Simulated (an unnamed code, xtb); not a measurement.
Relative energy of two conformers of C3H6Cl

Structure a: `CC[CH]Cl`, a doublet. Structure b: `CC[CH]Cl`, a doublet. Both are isolated molecules in the gas phase, relaxed with B3LYP-D3(BJ)/def2-SVP.

a (Å):

```yaml
atoms:
  - { symbol: C, position_ang: [-0.3060, 0.9147, 1.6868] }
  - { symbol: C, position_ang: [-1.2697, -0.2796, 1.5536] }
  - { symbol: C, position_ang: [-0.5995, -1.5782, 1.2694] }
  - { symbol: Cl, position_ang: [0.3970, -2.2914, 2.4903] }
  - { symbol: H, position_ang: [-0.8577, 1.8398, 1.9171] }
  - { symbol: H, position_ang: [0.4177, 0.7346, 2.4965] }
  - { symbol: H, position_ang: [0.2604, 1.0742, 0.7557] }
  - { symbol: H, position_ang: [-1.9907, -0.0882, 0.7403] }
  - { symbol: H, position_ang: [-1.8581, -0.3698, 2.4850] }
  - { symbol: H, position_ang: [-0.4200, -1.9597, 0.2619] }
```

b (Å):

```yaml
atoms:
  - { symbol: C, position_ang: [-0.5291, -0.4379, 0.1274] }
  - { symbol: C, position_ang: [-0.4841, -1.0863, -1.2579] }
  - { symbol: C, position_ang: [-0.8080, 1.0226, 0.0610] }
  - { symbol: Cl, position_ang: [-1.1179, 1.8937, 1.5191] }
  - { symbol: H, position_ang: [-0.5288, 1.6447, -0.7930] }
  - { symbol: H, position_ang: [-0.2634, -2.1618, -1.1819] }
  - { symbol: H, position_ang: [0.2968, -0.6285, -1.8868] }
  - { symbol: H, position_ang: [-1.2948, -0.9249, 0.7588] }
  - { symbol: H, position_ang: [0.4330, -0.6153, 0.6542] }
  - { symbol: H, position_ang: [-1.4461, -0.9719, -1.7818] }
```

Task: Which of the two would you expect CCSD(T)/def2-SVP + ΔMP2/def2-TZVPP electronic energies to favour?

Result: Too close to call at this level: CCSD(T)/def2-SVP + ΔMP2/def2-TZVPP gives E(b) − E(a) = +0.17 kcal/mol.

How the difference moves with the method:

```csv
level,geometry,E(b) − E(a) (kcal/mol),departure from the last row (kcal/mol),"job, with rough time for the two"
B3LYP-D3(BJ)/def2-SVP,B3LYP-D3(BJ)/def2-SVP,+0.46,+0.29,"optimisation, 52 s"
HF/def2-SVP,B3LYP-D3(BJ)/def2-SVP,+0.12,−0.05,part of the CCSD(T) run
MP2/def2-SVP,B3LYP-D3(BJ)/def2-SVP,+0.40,+0.23,part of the CCSD(T) run
CCSD(T)/def2-SVP,B3LYP-D3(BJ)/def2-SVP,+0.43,+0.26,single point
CCSD(T)/def2-SVP + ΔMP2/def2-TZVPP,B3LYP-D3(BJ)/def2-SVP,+0.17,,"single point, 38 s"
```

The largest departure from CCSD(T)/def2-SVP + ΔMP2/def2-TZVPP is that of B3LYP-D3(BJ)/def2-SVP, 0.29 kcal/mol. Levels run at GFN2-xTB geometries aren't shown. The last row adds to CCSD(T) the change of the MP2 difference between the two basis sets, here −0.26 kcal/mol.

With harmonic frequencies from B3LYP-D3(BJ)/def2-SVP (ideal gas, rigid rotor, one conformer each, 1000 K, 1 atm): on the last row, ΔE + ΔZPE = −0.05, ΔH = +0.03, ΔG = −0.41 kcal/mol.

Open shells are spin-unrestricted. The correlated steps freeze 8 core orbitals. Programs: unnamed code; the last row on 2 threads of Arm Neoverse V2 on a shared host.
